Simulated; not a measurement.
Relaxation of C₂H₂ClFO (7 atoms, charge 0, multiplicity 1), to a largest force component of 0.02 eV/Å in at most 40 steps.

These are results of an electronic-structure code, RKS PBE/def2-SVP, not measurements.

```xyz
7
Properties=species:S:1:pos:R:3
F 0.113 -1.094 1.498
C 0.138 -0.663 0.155
Cl -0.357 -1.852 -1.046
C -0.062 0.798 -0.125
O 1.196 0.248 -0.191
H -0.392 1.433 0.718
H -0.575 1.062 -1.054
```

Q: Where does it end, and by what steps?

A: The forces met the threshold. After 7 steps the energy has fallen by 0.378 eV; C4 moved furthest, 0.10 Å.

```tsv
step	energy less start (eV)	largest force component (eV/Å)	accepted
0	0.0000	2.578	yes
1	-0.2566	1.532	yes
2	-0.3588	0.706	yes
3	-0.3727	0.249	yes
4	-0.3754	0.176	yes
5	-0.3778	0.059	yes
6	-0.3780	0.024	yes
7	-0.3780	0.006	yes
```

```xyz
7
Properties=species:S:1:pos:R:3
F 0.114 -1.107 1.410
C 0.129 -0.618 0.152
Cl -0.302 -1.901 -0.998
C -0.160 0.793 -0.108
O 1.182 0.194 -0.165
H -0.323 1.473 0.747
H -0.578 1.099 -1.084
```

Time of the run: 7.8 s on 1 thread of Intel(R) Xeon(R) 6975P-C (Granite Rapids), on a shared host, peak memory 0.14 GiB.
